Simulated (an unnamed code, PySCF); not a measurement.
Gas-phase enthalpy of formation at 298 K, by the atomisation route, of NC1CCCC1 (SMILES; C5H11N). Structures are relaxed separately at B3LYP-D3(BJ)/def2-TZVP in the unnamed code, one conformer each, not searched for the lowest. Valence correlation only, unless marked. Open shells are spin-unrestricted. Spin-orbit coupling is left out. No relativistic terms. Basis-set limits of correlation are two-point, X^-3; Hartree-Fock from the larger set. Thermal terms are rigid-rotor harmonic-oscillator values from B3LYP-D3(BJ) frequencies (PySCF) at 298.15 K and 1 atm. 1 Eh = 627.5095 kcal/mol.

| species | count | E, CCSD(T)/CBS(cc-pVTZ,cc-pVQZ) (unnamed code) (Eh) | E, PBE/def2-TZVPD (unnamed code) (Eh) | measured ΔHf at 0 K (kcal/mol) | H(298) - H(0) of the element (kcal/mol) |
|---|---|---|---|---|---|
| NC1CCCC1 | 1 | -251.57384 | -251.65179 | - | - |
| C atom | 5 | -37.78949 | -37.79605 | 169.98 | 0.25 |
| H atom | 11 | -0.49995 | -0.49962 | 51.63 | 1.01 |
| N atom | 1 | -54.52999 | -54.53224 | 112.53 | 1.04 |

Molecule: zero-point energy 98.84, H(298) - H(0) 4.63 kcal/mol. The route leaves out scalar relativity and anharmonic zero-point terms, the atoms' spin-orbit terms, and in the frozen-core level the core correlation. Atomic data: G2/97 table in ASE.

Measured: -13.1 kcal/mol (CRC Handbook, as tabulated in the package chemicals). This is an older compilation, not checked against later work.

Q: Work out De, D0 and ΔHf at 0 and 298 K at both levels, and their errors against the measured value.

A: 
The atoms' values sum to 1530.36 (0 K) and 13.40 (thermal), in kcal/mol.
- CCSD(T)/CBS(cc-pVTZ,cc-pVQZ): De = 1629.61; D0 = 1629.61 - 98.84 = 1530.77; ΔHf(0 K) = 1530.36 - 1530.77 = -0.41; ΔHf(298 K) = -0.41 + 4.63 - 13.40 = -9.18; error +3.9.
- PBE/def2-TZVPD: De = 1658.81; D0 = 1658.81 - 98.84 = 1559.97; ΔHf(0 K) = 1530.36 - 1559.97 = -29.61; ΔHf(298 K) = -29.61 + 4.63 - 13.40 = -38.38; error -25.3.
